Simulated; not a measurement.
fcc Ir was calculated with PBE (plane waves, PAW).

Run with plane-wave cutoff 500 eV, 8×20×1 k mesh (along the axes of the cell as run), Fermi–Dirac smearing 0.1 eV, scalar-relativistic PAW data made under PBE.

Question: Give the computed surface energy of the (211) face and work function of the (211) face.

Answer: 
- surface energy of the (211) face = 2.75 J/m²
- work function of the (211) face = 5.27 eV

The slab of 24 atoms is relaxed and unreconstructed.

Spin–orbit coupling is not included.

Computing time: very roughly 2.5 core-hours.
